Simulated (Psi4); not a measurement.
# C3H4F2 (SMILES F/C=C\CF) at SVWN5/6-31G(d) (spherical functions), part 2 of 2

Psi4 1.11. The steps go on from the part before.

### 3 The distorted shape at the same level

File c3h4f2.xyz:

```xyz
9
C3H4F2
F     -2.582881     1.320185    -0.456527
C     -0.756800    -0.083800    -1.148800
C      0.269900    -0.355400    -0.364300
C      0.439500     0.155200     1.019400
F      1.656600     0.811400     1.133700
H     -0.888900    -0.458700    -2.156900
H      1.042400    -1.001300    -0.765600
H      0.449800    -0.666700     1.742700
H     -0.352600     0.856800     1.286900
```

File c3h4f2.py:

```python
import psi4

psi4.set_memory('2200 MB')
psi4.set_num_threads(1)
psi4.set_output_file('output.dat', False)

with open('c3h4f2.xyz') as f:
    atoms = ''.join(f.readlines()[2:])
geom = psi4.geometry('0 1\n' + atoms + 'symmetry c1')

psi4.set_options({
    'basis': '6-31G*',
    'puream': True,
    'e_convergence': 1e-09,
    'd_convergence': 1e-08,
    'scf_type': 'pk',
    'dft_radial_points': 99,
    'dft_spherical_points': 590,
})

e, wfn = psi4.gradient("scf", dft_functional={"name": "SVWN5", "x_functionals": {"LDA_X": {}}, "c_functionals": {"LDA_C_VWN": {}}}, return_wfn=True)
print('gradient / Eh bohr^-1')
print(e.np.round(6))
print(f'energy = {wfn.energy():.10f} Eh')
```

Run with:

```sh
$ python c3h4f2.py
```

output.dat:

```text
Psi4 1.11 release

gradient() will perform analytic gradient computation.

   => Loading Basis Set <=

    Name: 6-31G*
    Role: ORBITAL
    Keyword: BASIS

         ---------------------------------------------------------
                                   SCF
                              RKS Reference
                        1 Threads,   2098 MiB Core
         ---------------------------------------------------------

  ==> Geometry <==

    Molecular point group: c1
    Full point group: C1

    Geometry (in Angstrom), charge = 0, multiplicity = 1:

       Center              X                  Y                   Z               Mass
    ------------   -----------------  -----------------  -----------------  -----------------
         F           -2.353297085198     0.861262237109    -0.546862957723    18.998403162730
         C           -0.527216085198    -0.542722762891    -1.239135957723    12.000000000000
         C            0.499483914802    -0.814322762891    -0.454635957723    12.000000000000
         C            0.669083914802    -0.303722762891     0.929064042277    12.000000000000
         F            1.886183914802     0.352477237109     1.043364042277    18.998403162730
         H           -0.659316085198    -0.917622762891    -2.247235957723     1.007825032230
         H            1.271983914802    -1.460222762891    -0.855935957723     1.007825032230
         H            0.679383914802    -1.125622762891     1.652364042277     1.007825032230
         H           -0.123016085198     0.397877237109     1.196564042277     1.007825032230

  Running in c1 symmetry.

  Rotational constants: A =      0.27558  B =      0.07153  C =      0.06031 [cm^-1]
  Rotational constants: A =   8261.80714  B =   2144.28812  C =   1808.00395 [MHz]
  Nuclear repulsion =  150.372783161597596

  Charge       = 0
  Multiplicity = 1
  Electrons    = 40
  Nalpha       = 20
  Nbeta        = 20

  ==> Algorithm <==

  SCF Algorithm Type is PK.
  DIIS enabled.
  MOM disabled.
  Fractional occupation disabled.
  Guess Type is SAD.
  Energy threshold   = 1.00e-09
  Density threshold  = 1.00e-08
  Integral threshold = 1.00e-12

  ==> Primary Basis <==

  Basis Set: 6-31G*
    Blend: 6-31G*
    Number of shells: 38
    Number of basis functions: 78
    Number of Cartesian functions: 83
    Spherical Harmonics?: true
    Max angular momentum: 2

  ==> DFT Potential <==

   => LibXC <=

    Version 7.1.2

   => Composite Functional: SVWN5 <=

    Slater exchange
    Vosko, Wilk & Nusair (VWN5)

    Deriv               =              1
    GGA                 =          FALSE
    Meta                =          FALSE

    Exchange Hybrid     =          FALSE
    MP2 Hybrid          =          FALSE

   => Exchange Functionals <=

    1.0000         XC_LDA_X

   => Correlation Functionals <=

    1.0000     XC_LDA_C_VWN

   => LibXC Density Thresholds  <==

    XC_LDA_C_VWN:  1.00E-15
    XC_LDA_X:  1.00E-15

   => Molecular Quadrature <=

    Radial Scheme          =       TREUTLER
    Pruning Scheme         =           NONE
    Nuclear Scheme         =       TREUTLER

    Blocking Scheme        =         OCTREE
    BS radius alpha        =              1
    Pruning alpha          =              1
    Radial Points          =             99
    Spherical Points       =            590
    Total Points           =         496455
    Total Blocks           =           3558
    Max Points             =            256
    Max Functions          =             76
    Weights Tolerance      =       1.00E-15

  ==> Integral Setup <==

  Using in-core PK algorithm.
   Calculation information:
      Number of atoms:                   9
      Number of AO shells:              38
      Number of primitives:             91
      Number of atomic orbitals:        83
      Number of basis functions:        78

      Integral cutoff                 1.00e-12
      Number of threads:                 1

  Performing in-core PK
  Using 9495642 doubles for integral storage.
  We computed 235133 shell quartets total.
  Whereas there are 274911 unique shell quartets.

  ==> DiskJK: Disk-Based J/K Matrices <==

    J tasked:                  Yes
    K tasked:                   No
    wK tasked:                  No
    Memory [MiB]:             1349
    Schwarz Cutoff:          1E-12

  Cached 100.0% of DFT collocation blocks in 0.219 [GiB].

  Minimum eigenvalue in the overlap matrix is 4.8709649662E-03.
  Reciprocal condition number of the overlap matrix is 1.0442464443E-03.
    Using symmetric orthogonalization.

  ==> Pre-Iterations <==

  SCF Guess: Superposition of Atomic Densities via on-the-fly atomic UHF (no occupation information).

   -------------------------
    Irrep   Nso     Nmo
   -------------------------
     A         78      78
   -------------------------
    Total      78      78
   -------------------------

  ==> Iterations <==

                        Total Energy        Delta E     RMS |[F,P]|

   @RKS iter SAD:  -313.14709258275252   -3.13147e+02   0.00000e+00
   @RKS iter   1:  -313.57595909665383   -4.28867e-01   8.99153e-03 DIIS/ADIIS
   @RKS iter   2:  -312.20679444256098    1.36916e+00   1.91946e-02 DIIS/ADIIS
   @RKS iter   3:  -313.43380500186993   -1.22701e+00   1.00288e-02 DIIS/ADIIS
   @RKS iter   4:  -313.80924451494650   -3.75440e-01   1.60454e-03 DIIS/ADIIS
   @RKS iter   5:  -313.79888255135148    1.03620e-02   2.44953e-03 DIIS/ADIIS
   @RKS iter   6:  -313.80980293853884   -1.09204e-02   1.61202e-03 DIIS/ADIIS
   @RKS iter   7:  -313.81831040376909   -8.50747e-03   7.79109e-05 DIIS
   @RKS iter   8:  -313.81830166716384    8.73661e-06   1.02856e-04 DIIS/ADIIS
   @RKS iter   9:  -313.81832308675030   -2.14196e-05   3.36809e-05 DIIS
   @RKS iter  10:  -313.81832667653651   -3.58979e-06   5.43696e-06 DIIS
   @RKS iter  11:  -313.81832676134735   -8.48108e-08   2.08738e-06 DIIS
   @RKS iter  12:  -313.81832677451132   -1.31640e-08   4.67607e-07 DIIS
   @RKS iter  13:  -313.81832677518429   -6.72969e-10   8.96530e-08 DIIS
   @RKS iter  14:  -313.81832677521226   -2.79670e-11   1.37902e-08 DIIS
   @RKS iter  15:  -313.81832677521254   -2.84217e-13   1.57010e-09 DIIS
  Energy and wave function converged.

  ==> Post-Iterations <==

   Electrons on quadrature grid:
      Ntotal   =   40.0000005867 ; deviation = 5.867e-07

    Orbital Energies [Eh]
    ---------------------

    Doubly Occupied:

       1A    -24.086767     2A    -24.006881     3A     -9.896941
       4A     -9.872058     5A     -9.841272     6A     -1.089235
       7A     -0.914958     8A     -0.762974     9A     -0.648713
      10A     -0.537820    11A     -0.487728    12A     -0.457391
      13A     -0.433832    14A     -0.416653    15A     -0.315840
      16A     -0.307635    17A     -0.289974    18A     -0.286105
      19A     -0.234027    20A     -0.231255

    Virtual:

      21A     -0.195050    22A     -0.077939    23A      0.046728
      24A      0.074479    25A      0.104050    26A      0.111001
      27A      0.127625    28A      0.207409    29A      0.307270
      30A      0.412382    31A      0.429944    32A      0.455628
      33A      0.489075    34A      0.526614    35A      0.550708
      36A      0.572055    37A      0.641408    38A      0.679807
      39A      0.771568    40A      0.788088    41A      0.809657
      42A      0.836853    43A      0.901960    44A      0.996592
      45A      1.070576    46A      1.147933    47A      1.173373
      48A      1.193487    49A      1.232985    50A      1.243898
      51A      1.284395    52A      1.320749    53A      1.382535
      54A      1.498216    55A      1.565304    56A      1.597999
      57A      1.663788    58A      1.744827    59A      1.759789
      60A      1.789102    61A      1.800592    62A      1.863915
      63A      1.873892    64A      1.874969    65A      1.876517
      66A      1.905210    67A      1.923213    68A      1.976938
      69A      2.019786    70A      2.048616    71A      2.180236
      72A      2.195723    73A      2.297900    74A      2.366272
      75A      2.496453    76A      2.655639    77A      2.702552
      78A      2.908556

    Final Occupation by Irrep:
              A
    DOCC [    20 ]
    NA   [    20 ]
    NB   [    20 ]

  @RKS Final Energy:  -313.81832677521254

   => Energetics <=

    Nuclear Repulsion Energy =            150.3727831615975958
    One-Electron Energy =                -733.5024413961237997
    Two-Electron Energy =                 305.4107366257318290
    DFT Exchange-Correlation Energy =     -36.0994051664181654
    Empirical Dispersion Energy =           0.0000000000000000
    VV10 Nonlocal Energy =                  0.0000000000000000
    Total Energy =                       -313.8183267752125403

Computation Completed

Properties will be evaluated at   0.000000,   0.000000,   0.000000 [a0]

Properties computed using the SCF density matrix

 Multipole Moments:

 ------------------------------------------------------------------------------------
     Multipole            Electronic (a.u.)      Nuclear  (a.u.)        Total (a.u.)
 ------------------------------------------------------------------------------------

 L = 1.  Multiply by 2.5417464519 to convert [e a0] to [Debye]
 Dipole X            :         -0.5261128            1.5365885            1.0104757
 Dipole Y            :          2.7254448           -4.0563831           -1.3309383
 Dipole Z            :          0.4043920           -0.7067222           -0.3023302
 Magnitude           :                                                    1.6981936

 ------------------------------------------------------------------------------------

	total time  =         11 seconds =       0.18 minutes

         ------------------------------------------------------------
                                   SCF GRAD
         ------------------------------------------------------------

  ==> Geometry <==

    Molecular point group: c1
    Full point group: C1

    Geometry (in Angstrom), charge = 0, multiplicity = 1:

       Center              X                  Y                   Z               Mass
    ------------   -----------------  -----------------  -----------------  -----------------
         F           -2.353297085198     0.861262237109    -0.546862957723    18.998403162730
         C           -0.527216085198    -0.542722762891    -1.239135957723    12.000000000000
         C            0.499483914802    -0.814322762891    -0.454635957723    12.000000000000
         C            0.669083914802    -0.303722762891     0.929064042277    12.000000000000
         F            1.886183914802     0.352477237109     1.043364042277    18.998403162730
         H           -0.659316085198    -0.917622762891    -2.247235957723     1.007825032230
         H            1.271983914802    -1.460222762891    -0.855935957723     1.007825032230
         H            0.679383914802    -1.125622762891     1.652364042277     1.007825032230
         H           -0.123016085198     0.397877237109     1.196564042277     1.007825032230

  Nuclear repulsion =  150.372783161597596

  ==> Basis Set <==

  Basis Set: 6-31G*
    Blend: 6-31G*
    Number of shells: 38
    Number of basis functions: 78
    Number of Cartesian functions: 83
    Spherical Harmonics?: true
    Max angular momentum: 2

  ==> DirectJKGrad: Integral-Direct SCF Gradients <==

    Gradient:                    1
    J tasked:                  Yes
    K tasked:                   No
    wK tasked:                  No
    Integrals threads:           1
    Schwarz Cutoff:          1E-12

  ==> DFT Potential <==

   => LibXC <=

    Version 7.1.2

   => Composite Functional: SVWN5 <=

    Slater exchange
    Vosko, Wilk & Nusair (VWN5)

    Deriv               =              1
    GGA                 =          FALSE
    Meta                =          FALSE

    Exchange Hybrid     =          FALSE
    MP2 Hybrid          =          FALSE

   => Exchange Functionals <=

    1.0000         XC_LDA_X

   => Correlation Functionals <=

    1.0000     XC_LDA_C_VWN

   => LibXC Density Thresholds  <==

    XC_LDA_C_VWN:  1.00E-15
    XC_LDA_X:  1.00E-15

   => Molecular Quadrature <=

    Radial Scheme          =       TREUTLER
    Pruning Scheme         =           NONE
    Nuclear Scheme         =       TREUTLER

    Blocking Scheme        =         OCTREE
    BS radius alpha        =              1
    Pruning alpha          =              1
    Radial Points          =             99
    Spherical Points       =            590
    Total Points           =         496455
    Total Blocks           =           3558
    Max Points             =            256
    Max Functions          =             76
    Weights Tolerance      =       1.00E-15

  -Total Gradient:
     Atom            X                  Y                   Z
    ------   -----------------  -----------------  -----------------
       1       -0.051782402045     0.038215618256     0.015512562258
       2       -0.001438155677    -0.008408360019    -0.019769682268
       3        0.040891344942    -0.029484892938    -0.009955900117
       4       -0.019735141865    -0.009849808610    -0.004652442428
       5        0.005516383057     0.005132529277     0.003500770851
       6        0.022816786631    -0.008725207520     0.009484012134
       7       -0.009409566516     0.008371349889     0.007435391499
       8        0.001999777070     0.008873938648    -0.004359007556
       9        0.011140440945    -0.004116112362     0.002792653306

	total time  =          3 seconds =       0.05 minutes
```

On the terminal:

```text
gradient / Eh bohr^-1
[[-0.051782  0.038216  0.015513]
 [-0.001438 -0.008408 -0.01977 ]
 [ 0.040891 -0.029485 -0.009956]
 [-0.019735 -0.00985  -0.004652]
 [ 0.005516  0.005133  0.003501]
 [ 0.022817 -0.008725  0.009484]
 [-0.00941   0.008371  0.007435]
 [ 0.002     0.008874 -0.004359]
 [ 0.01114  -0.004116  0.002793]]
energy = -313.8183267752 Eh
```

Wall time 16 s (1 thread of AMD EPYC 7R43 (Zen 3), shared host); peak memory 0.53 GiB.

### 4 Outcome

This closing draws on all 2 parts.

Level: SVWN5/6-31G* (spherical functions).

| quantity | value |
| --- | --- |
| first shape: total energy | -313.99404 Eh |
| first shape: dipole moment | 1.73 D |
| first shape: HOMO energy | -6.30 eV |
| first shape: LUMO energy | -0.82 eV |
| first shape: HOMO–LUMO gap | 5.47 eV |
| first shape: largest force on an atom | 0.862 eV/Å |
| distorted shape: total energy | -313.81833 Eh |
| distorted shape: dipole moment | 4.32 D |
| distorted shape: HOMO energy | -6.29 eV |
| distorted shape: LUMO energy | -5.31 eV |
| distorted shape: HOMO–LUMO gap | 0.99 eV |
| distorted shape: largest force on an atom | 3.404 eV/Å |
| energy change with the F1–C2 bond stretched from 1.336 to 2.405 Å | 4.781 eV |

**Reading.** One bond (distorted shape) is far stretched, which a spin-restricted single reference describes badly; a broken-symmetry solution may lie lower. With the F1–C2 bond stretched from 1.336 to 2.405 Å the energy rises by 4.78 eV (110 kcal/mol). The first shape isn't relaxed at this level, so the change isn't measured from a minimum. A restricted reference can't describe the breaking bond well at this length. The largest force (first shape) is 0.86 eV/Å: the shape isn't a stationary point for this species at this level.
